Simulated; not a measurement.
Basis-set extrapolation for `O=CCC=O` (PBE0-D4/def2-TZVP geometry, frozen core). Multiplicity 1, RHF reference.

```json
{"": "HF", "def2-TZVPP": "-265.743539", "def2-QZVPP": "-265.755597"}
{"": "MP2 correlation", "def2-TZVPP": "-0.934850", "def2-QZVPP": "-1.002617"}
{"": "CCSD(T) correlation", "def2-TZVPP": "-0.996900", "def2-QZVPP": "not run"}
```

Energies in hartree. Use E(X) = E(∞) + A·exp(−7.88·√X) for Hartree–Fock and E(X) = E(∞) + B·X^(−2.97) for correlation, with X = 3 and 4, and add CCSD(T) minus MP2 of the smaller set to the MP2 limit.

**Question.** What is the CCSD(T) energy at the basis-set limit?

**Answer.** HF limit: -265.755597 + (-0.012058) × 0.13774 = -265.75726. MP2 limit: -1.002617 + (-0.067767) × 0.74074 = -1.05281. Higher-order term: -0.996900 − (-0.934850) = -0.06205. Total: -266.87212 hartree, 3.58 eV below CCSD(T)/def2-TZVPP.

Wall-clock times of runs on this molecule (9 atoms): PBE0-D4/def2-TZVPP single point, 5.5 s; PBE0-D4/def2-TZVP vibrational analysis, 5.7 min. They ran on 2 threads (processor not recorded). The program was a development build.
